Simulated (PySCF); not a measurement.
# NH3: NMR shifts at several levels of theory, part 2 of 2

PySCF 2.14.0. Atoms count from 0.

## 8. Shielding tensors: LC-wPBE/aug-cc-pVDZ

The job: settings as JSON, then the geometry in Å.

```
{"job": {"kind": "nmr", "xc": "LC-wPBE", "basis": "aug-cc-pVDZ", "pop": false}, "charge": 0, "multiplicity": 1}
N      0.005567     0.002694     0.269341
H      0.924501    -0.196064    -0.106804
H     -0.630350    -0.700539    -0.086466
H     -0.289484     0.898682    -0.098925
```

With the program's defaults for keys left out, this is: GIAO LC-wPBE/aug-cc-pVDZ NMR shielding, non-relativistic, gas phase.

Log:

```text
coarse grid: 2928 points
cycle   1  E = -56.5115156661  dE = -1.278e-01  |g| = 3.085e-01  |ddm| = 3.124e+00
cycle   2  E = -56.5221981235  dE = -1.068e-02  |g| = 2.475e-01  |ddm| = 7.073e-01
cycle   3  E = -56.5344039510  dE = -1.221e-02  |g| = 2.101e-02  |ddm| = 3.392e-01
cycle   4  E = -56.5345306943  dE = -1.267e-04  |g| = 4.783e-03  |ddm| = 2.952e-02
cycle   5  E = -56.5345440855  dE = -1.339e-05  |g| = 7.988e-04  |ddm| = 1.256e-02
cycle   6  E = -56.5345444680  dE = -3.826e-07  |g| = 1.232e-04  |ddm| = 2.332e-03
final grid: 27112 points
cycle   7  E = -56.5365064746  dE = -8.877e-06  |g| = 4.463e-03  |ddm| = 3.087e-02
cycle   8  E = -56.5365079547  dE = -1.480e-06  |g| = 4.145e-03  |ddm| = 1.102e-02
cycle   9  E = -56.5365114278  dE = -3.473e-06  |g| = 1.670e-04  |ddm| = 5.493e-03
cycle  10  E = -56.5365114456  dE = -1.778e-08  |g| = 3.218e-05  |ddm| = 4.839e-04
cycle  11  E = -56.5365114468  dE = -1.240e-09  |g| = 9.154e-06  |ddm| = 1.064e-04
cycle  12  E = -56.5365114469  dE = -9.055e-11  |g| = 1.738e-06  |ddm| = 2.687e-05
converged SCF energy = -56.5365114469

GIAO shielding tensors (ppm)
atom      isotropic    diamagn.    paramagn.     s11        s22        s33       span
  0 N      273.787     288.125     -14.337    248.266    286.540    286.556     38.291
  1 H       31.765      29.930       1.835     26.141     27.225     41.929     15.788
  2 H       31.762      29.926       1.836     26.140     27.221     41.924     15.785
  3 H       31.763      29.928       1.835     26.140     27.222     41.926     15.785
```

Wall time 0.7 s (1 thread, shared host).

Key values: δ N0 0.0, H1 0.15 ppm (means over like atoms).

## 9. NMR shieldings: HSE06/aug-cc-pVDZ

The job: settings as JSON, then the geometry in Å.

```
{"job": {"kind": "nmr", "xc": "HSE06", "basis": "aug-cc-pVDZ", "pop": false}, "charge": 0, "multiplicity": 1}
N      0.005567     0.002694     0.269341
H      0.924501    -0.196064    -0.106804
H     -0.630350    -0.700539    -0.086466
H     -0.289484     0.898682    -0.098925
```

With the program's defaults for keys left out, this is: GIAO HSE06/aug-cc-pVDZ NMR shielding, non-relativistic, gas phase.

Log:

```text
coarse grid: 2928 points
cycle   1  E = -56.4710654049  dE = -7.686e-02  |g| = 3.731e-01  |ddm| = 3.221e+00
cycle   2  E = -56.4328367435  dE =  3.823e-02  |g| = 5.521e-01  |ddm| = 1.089e+00
cycle   3  E = -56.5027850872  dE = -6.995e-02  |g| = 1.634e-02  |ddm| = 6.677e-01
cycle   4  E = -56.5028492357  dE = -6.415e-05  |g| = 2.730e-03  |ddm| = 2.478e-02
cycle   5  E = -56.5028509527  dE = -1.717e-06  |g| = 3.159e-04  |ddm| = 2.692e-03
final grid: 27112 points
cycle   6  E = -56.5042407522  dE = -5.511e-06  |g| = 5.050e-03  |ddm| = 2.768e-02
cycle   7  E = -56.5042341129  dE =  6.639e-06  |g| = 7.450e-03  |ddm| = 1.539e-02
cycle   8  E = -56.5042462682  dE = -1.216e-05  |g| = 8.867e-05  |ddm| = 9.209e-03
cycle   9  E = -56.5042462699  dE = -1.747e-09  |g| = 2.389e-05  |ddm| = 1.101e-04
cycle  10  E = -56.5042462701  dE = -1.478e-10  |g| = 1.564e-06  |ddm| = 3.345e-05
converged SCF energy = -56.5042462701

GIAO shielding tensors (ppm)
atom      isotropic    diamagn.    paramagn.     s11        s22        s33       span
  0 N      271.158     290.367     -19.209    244.127    284.666    284.682     40.555
  1 H       31.826      30.065       1.761     26.302     27.300     41.874     15.572
  2 H       31.822      30.061       1.761     26.301     27.297     41.870     15.569
  3 H       31.823      30.063       1.760     26.301     27.297     41.871     15.570
```

Wall time 0.8 s (1 thread, shared host).

In short: δ N0 0.0, H1 0.04 ppm (means over like atoms).

## 10. NMR shieldings: revPBE/aug-cc-pVDZ

The job: settings as JSON, then the geometry in Å.

```
{"job": {"kind": "nmr", "xc": "revPBE", "basis": "aug-cc-pVDZ", "pop": false}, "charge": 0, "multiplicity": 1}
N      0.005567     0.002694     0.269341
H      0.924501    -0.196064    -0.106804
H     -0.630350    -0.700539    -0.086466
H     -0.289484     0.898682    -0.098925
```

Method: GIAO revPBE/aug-cc-pVDZ NMR shielding, non-relativistic, gas phase.

Log:

```text
coarse grid: 2928 points
cycle   1  E = -56.5038466191  dE = -5.227e-02  |g| = 4.487e-01  |ddm| = 3.395e+00
cycle   2  E = -56.3613783349  dE =  1.425e-01  |g| = 8.836e-01  |ddm| = 1.548e+00
cycle   3  E = -56.5502225560  dE = -1.888e-01  |g| = 2.121e-02  |ddm| = 1.043e+00
cycle   4  E = -56.5503415120  dE = -1.190e-04  |g| = 5.357e-03  |ddm| = 3.468e-02
cycle   5  E = -56.5503481987  dE = -6.687e-06  |g| = 8.529e-04  |ddm| = 7.018e-03
final grid: 27112 points
cycle   6  E = -56.5513801660  dE = -3.221e-06  |g| = 8.782e-03  |ddm| = 3.949e-02
cycle   7  E = -56.5513396653  dE =  4.050e-05  |g| = 1.612e-02  |ddm| = 3.027e-02
cycle   8  E = -56.5513967250  dE = -5.706e-05  |g| = 3.411e-04  |ddm| = 1.976e-02
cycle   9  E = -56.5513967533  dE = -2.824e-08  |g| = 2.655e-05  |ddm| = 3.503e-04
cycle  10  E = -56.5513967535  dE = -2.028e-10  |g| = 1.948e-06  |ddm| = 5.141e-05
converged SCF energy = -56.5513967535

GIAO shielding tensors (ppm)
atom      isotropic    diamagn.    paramagn.     s11        s22        s33       span
  0 N      269.246     288.613     -19.367    240.702    283.510    283.526     42.823
  1 H       32.010      30.164       1.846     26.671     27.637     41.722     15.051
  2 H       32.007      30.160       1.846     26.669     27.633     41.717     15.048
  3 H       32.008      30.163       1.845     26.670     27.634     41.719     15.049
```

It took 0.6 s on 1 thread, shared host.

In short: δ N0 0.0, H1 -0.10 ppm (means over like atoms).

## 11. NMR shieldings: OLYP/aug-cc-pVDZ

The job: settings as JSON, then the geometry in Å.

```
{"job": {"kind": "nmr", "xc": "OLYP", "basis": "aug-cc-pVDZ", "pop": false}, "charge": 0, "multiplicity": 1}
N      0.005567     0.002694     0.269341
H      0.924501    -0.196064    -0.106804
H     -0.630350    -0.700539    -0.086466
H     -0.289484     0.898682    -0.098925
```

Level: GIAO OLYP/aug-cc-pVDZ NMR shielding, non-relativistic, gas phase.

Log:

```text
coarse grid: 2928 points
cycle   1  E = -56.5020490162  dE = -5.451e-02  |g| = 4.534e-01  |ddm| = 3.420e+00
cycle   2  E = -56.3369076774  dE =  1.651e-01  |g| = 9.215e-01  |ddm| = 1.624e+00
cycle   3  E = -56.5499291140  dE = -2.130e-01  |g| = 2.222e-02  |ddm| = 1.109e+00
cycle   4  E = -56.5500675210  dE = -1.384e-04  |g| = 5.390e-03  |ddm| = 5.402e-02
cycle   5  E = -56.5500744828  dE = -6.962e-06  |g| = 8.965e-04  |ddm| = 1.021e-02
final grid: 27112 points
cycle   6  E = -56.5490486250  dE = -1.208e-05  |g| = 7.048e-03  |ddm| = 4.546e-02
cycle   7  E = -56.5490226519  dE =  2.597e-05  |g| = 1.280e-02  |ddm| = 2.413e-02
cycle   8  E = -56.5490596267  dE = -3.697e-05  |g| = 4.396e-04  |ddm| = 1.589e-02
cycle   9  E = -56.5490596739  dE = -4.718e-08  |g| = 1.675e-05  |ddm| = 4.628e-04
cycle  10  E = -56.5490596740  dE = -1.019e-10  |g| = 3.677e-06  |ddm| = 4.954e-05
converged SCF energy = -56.5490596740

GIAO shielding tensors (ppm)
atom      isotropic    diamagn.    paramagn.     s11        s22        s33       span
  0 N      270.110     291.509     -21.399    241.001    284.657    284.673     43.672
  1 H       31.947      30.419       1.528     26.610     27.521     41.709     15.099
  2 H       31.943      30.415       1.528     26.608     27.518     41.705     15.096
  3 H       31.944      30.417       1.527     26.609     27.518     41.706     15.097
```

It took 0.5 s on 1 thread, shared host.

This run: δ N0 0.0, H1 -0.03 ppm (means over like atoms).

## 12. NMR shieldings: HCTH407/aug-cc-pVDZ

The job: settings as JSON, then the geometry in Å.

```
{"job": {"kind": "nmr", "xc": "HCTH407", "basis": "aug-cc-pVDZ", "pop": false}, "charge": 0, "multiplicity": 1}
N      0.005567     0.002694     0.269341
H      0.924501    -0.196064    -0.106804
H     -0.630350    -0.700539    -0.086466
H     -0.289484     0.898682    -0.098925
```

With the program's defaults for keys left out, this is: GIAO HCTH407/aug-cc-pVDZ NMR shielding, non-relativistic, gas phase.

Log:

```text
coarse grid: 2928 points
cycle   1  E = -56.5234037603  dE = -5.363e-02  |g| = 4.706e-01  |ddm| = 3.447e+00
cycle   2  E = -56.3751284148  dE =  1.483e-01  |g| = 9.036e-01  |ddm| = 1.658e+00
cycle   3  E = -56.5745413340  dE = -1.994e-01  |g| = 2.194e-02  |ddm| = 1.092e+00
cycle   4  E = -56.5746928307  dE = -1.515e-04  |g| = 5.231e-03  |ddm| = 4.472e-02
cycle   5  E = -56.5746990895  dE = -6.259e-06  |g| = 1.204e-03  |ddm| = 1.292e-02
final grid: 27112 points
cycle   6  E = -56.5744756090  dE = -1.817e-05  |g| = 3.260e-03  |ddm| = 3.567e-02
cycle   7  E = -56.5744709184  dE =  4.691e-06  |g| = 5.624e-03  |ddm| = 1.115e-02
cycle   8  E = -56.5744779533  dE = -7.035e-06  |g| = 3.284e-04  |ddm| = 7.204e-03
cycle   9  E = -56.5744779790  dE = -2.570e-08  |g| = 1.833e-05  |ddm| = 3.649e-04
cycle  10  E = -56.5744779791  dE = -9.554e-11  |g| = 2.179e-06  |ddm| = 3.587e-05
converged SCF energy = -56.5744779791

GIAO shielding tensors (ppm)
atom      isotropic    diamagn.    paramagn.     s11        s22        s33       span
  0 N      269.718     288.944     -19.226    241.299    283.920    283.935     42.636
  1 H       31.901      30.244       1.656     26.535     27.482     41.685     15.149
  2 H       31.898      30.241       1.656     26.534     27.479     41.680     15.146
  3 H       31.898      30.243       1.655     26.535     27.479     41.681     15.147
```

It took 0.6 s on 1 thread, shared host.

In short: δ N0 0.0, H1 -0.05 ppm (means over like atoms).

## 13. Shielding tensors: wB97X/aug-cc-pVDZ

The job: settings as JSON, then the geometry in Å.

```
{"job": {"kind": "nmr", "xc": "wB97X", "basis": "aug-cc-pVDZ", "pop": false}, "charge": 0, "multiplicity": 1}
N      0.005567     0.002694     0.269341
H      0.924501    -0.196064    -0.106804
H     -0.630350    -0.700539    -0.086466
H     -0.289484     0.898682    -0.098925
```

Level: GIAO wB97X/aug-cc-pVDZ NMR shielding, non-relativistic, gas phase.

Log:

```text
coarse grid: 2928 points
cycle   1  E = -56.5247778527  dE = -1.244e-01  |g| = 3.031e-01  |ddm| = 3.157e+00
cycle   2  E = -56.5343325428  dE = -9.555e-03  |g| = 2.552e-01  |ddm| = 6.958e-01
cycle   3  E = -56.5474903234  dE = -1.316e-02  |g| = 1.920e-02  |ddm| = 3.484e-01
cycle   4  E = -56.5476039466  dE = -1.136e-04  |g| = 4.947e-03  |ddm| = 2.736e-02
cycle   5  E = -56.5476175279  dE = -1.358e-05  |g| = 7.901e-04  |ddm| = 1.339e-02
cycle   6  E = -56.5476181133  dE = -5.854e-07  |g| = 1.313e-04  |ddm| = 2.744e-03
final grid: 27112 points
cycle   7  E = -56.5507857213  dE = -1.454e-05  |g| = 3.953e-03  |ddm| = 3.686e-02
cycle   8  E = -56.5507866567  dE = -9.354e-07  |g| = 3.733e-03  |ddm| = 9.865e-03
cycle   9  E = -56.5507894247  dE = -2.768e-06  |g| = 1.751e-04  |ddm| = 5.070e-03
cycle  10  E = -56.5507894528  dE = -2.807e-08  |g| = 4.322e-05  |ddm| = 5.746e-04
cycle  11  E = -56.5507894555  dE = -2.734e-09  |g| = 1.298e-05  |ddm| = 1.489e-04
cycle  12  E = -56.5507894557  dE = -2.090e-10  |g| = 1.717e-06  |ddm| = 4.844e-05
converged SCF energy = -56.5507894557

GIAO shielding tensors (ppm)
atom      isotropic    diamagn.    paramagn.     s11        s22        s33       span
  0 N      272.355     285.645     -13.290    246.586    285.233    285.246     38.660
  1 H       31.846      29.849       1.998     26.268     27.331     41.939     15.671
  2 H       31.843      29.846       1.998     26.267     27.329     41.935     15.668
  3 H       31.844      29.847       1.997     26.267     27.329     41.936     15.668
```

Run time: 0.5 s. Hardware: 1 thread, shared host.

This run: δ N0 0.0, H1 0.14 ppm (means over like atoms).

## 14. Comparing the runs: NMR shifts

Isotropic shieldings (ppm), means over like atoms, with basis size and wall time:

```csv
run,H1,N0,functions,time
mPW1PW91/aug-cc-pVDZ,31.84,270.6,50,0.5 s
WP04/aug-cc-pVDZ,31.94,258.0,50,0.5 s
B97-2/aug-cc-pVDZ,31.91,269.6,50,0.4 s
BHandHLYP/aug-cc-pVDZ,31.78,270.0,50,0.5 s
CAM-B3LYP/aug-cc-pVDZ,31.75,271.7,50,0.6 s
wB97X-D/aug-cc-pVDZ,31.84,270.7,50,0.6 s
LC-wPBE/aug-cc-pVDZ,31.76,273.8,50,0.7 s
HSE06/aug-cc-pVDZ,31.82,271.2,50,0.8 s
revPBE/aug-cc-pVDZ,32.01,269.2,50,0.6 s
OLYP/aug-cc-pVDZ,31.94,270.1,50,0.5 s
HCTH407/aug-cc-pVDZ,31.90,269.7,50,0.6 s
wB97X/aug-cc-pVDZ,31.84,272.4,50,0.5 s
```

## 15. What came out

What follows sums up all 2 parts.

```
                                                                     quantity               value
1H shifts against TMS (mPW1PW91/aug-cc-pVDZ, means over atoms taken as alike)            0.07 ppm
                                       shieldings of N (mPW1PW91/aug-cc-pVDZ)        N0 270.6 ppm
                                                 range of the shielding of N0  258.0 to 273.8 ppm
```

Single values in the summary come from the first run of each kind that ended normally (mPW1PW91/aug-cc-pVDZ), which need not be the best level. At mPW1PW91/aug-cc-pVDZ: Shielding is most anisotropic at N0 (span 40 ppm, paramagnetic term -21 ppm). In ppm, N0 moves most: its shielding spreads over 15.8 ppm, from 258.0 (WP04/aug-cc-pVDZ) to 273.8 (LC-wPBE/aug-cc-pVDZ).
